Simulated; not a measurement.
Program: an electronic-structure code.

The input (input.yaml):

```yaml
crystal:
  periodic: [false, false, false]
  atoms:
    - { symbol: C, position_ang: [-1.6813, 0.0833, 0.2187] }
    - { symbol: "N", position_ang: [-0.4996, -0.5584, -0.1669] }
    - { symbol: C, position_ang: [0.6075, 0.2205, 0.1927] }
    - { symbol: "N", position_ang: [1.7907, -0.6981, 0.1676] }
    - { symbol: O, position_ang: [0.8984, 1.167, -0.7871] }
    - { symbol: H, position_ang: [-1.8071, 1.1323, -0.2601] }
    - { symbol: H, position_ang: [-2.56, -0.4635, -0.1219] }
    - { symbol: H, position_ang: [-1.7701, 0.2537, 1.287] }
    - { symbol: H, position_ang: [-0.4674, -0.5792, -1.1408] }
    - { symbol: H, position_ang: [0.5672, 0.6862, 1.2184] }
    - { symbol: H, position_ang: [1.4408, -1.4515, 0.8371] }
    - { symbol: H, position_ang: [1.6925, -1.1483, -0.7235] }
    - { symbol: H, position_ang: [1.8087, 1.3213, -0.7063] }
basis:
  gaussian: { orbitals: def2-SVP }
hamiltonian:
  xc: b3lyp
  dispersion: d4
neb:
  order_check: false
  images: 7
  f_tol: 0.05
  max_iterations: 8
  initial_path: idpp
  final_atoms:
    - { symbol: C, position_ang: [-1.6813, 0.0833, 0.2187] }
    - { symbol: "N", position_ang: [-0.4996, -0.5584, -0.1669] }
    - { symbol: C, position_ang: [0.6075, 0.2205, 0.1927] }
    - { symbol: "N", position_ang: [1.7907, -0.6981, 0.1676] }
    - { symbol: O, position_ang: [0.8984, 1.167, -0.7871] }
    - { symbol: H, position_ang: [-1.8071, 1.1323, -0.2601] }
    - { symbol: H, position_ang: [-2.56, -0.4635, -0.1219] }
    - { symbol: H, position_ang: [-1.7701, 0.2537, 1.287] }
    - { symbol: H, position_ang: [-0.4674, -0.5792, -1.1408] }
    - { symbol: H, position_ang: [0.5672, 0.6862, 1.2184] }
    - { symbol: H, position_ang: [2.26683, -0.39397, 1.07263] }
    - { symbol: H, position_ang: [2.37525, -0.27421, -0.52883] }
    - { symbol: H, position_ang: [1.8087, 1.3213, -0.7063] }
  spring: -5.0
```

Run as:

```bash
$ dft run input.yaml --threads 2 --pin off --max-ram 3072MiB --backend cpu --events-out ev --progress --plain --runs-dir out
```

Q: What does the program answer?

A: The program refused the input.

```
Error: invalid value for `neb.spring`: must be finite and > 0; got -5 eV/Å²
```

Run time: the B3LYP-D4/def2-SVP path search behind this (13 atoms in its input) lasted 0.02 s of wall time on 2 threads of Intel Xeon Platinum 8488C (Sapphire Rapids). The host was shared, and the program was a development build.
